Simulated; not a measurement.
Input:

Input:
```yaml
crystal:
  periodic: [false, false, false]
  atoms:
    - {symbol: O, position_ang: [0.02171844, 0.34996558, 1.01799450]}
    - {symbol: C, position_ang: [-0.00414642, 0.31664393, -0.19541681]}
    - {symbol: H, position_ang: [0.02447203, -0.59366764, -0.82908019]}
basis:
  gaussian:
    orbitals: def2-TZVP
hamiltonian:
  xc: b3lyp
  dispersion: d3bj
total_charge: -1
relax: {f_tol: 0.002, max_steps: 150}
```

Q: Which total energy does the run end on?

A: -113.90771 Eh (B3LYP-D3(BJ)/def2-TZVP). The basis has 68 functions.
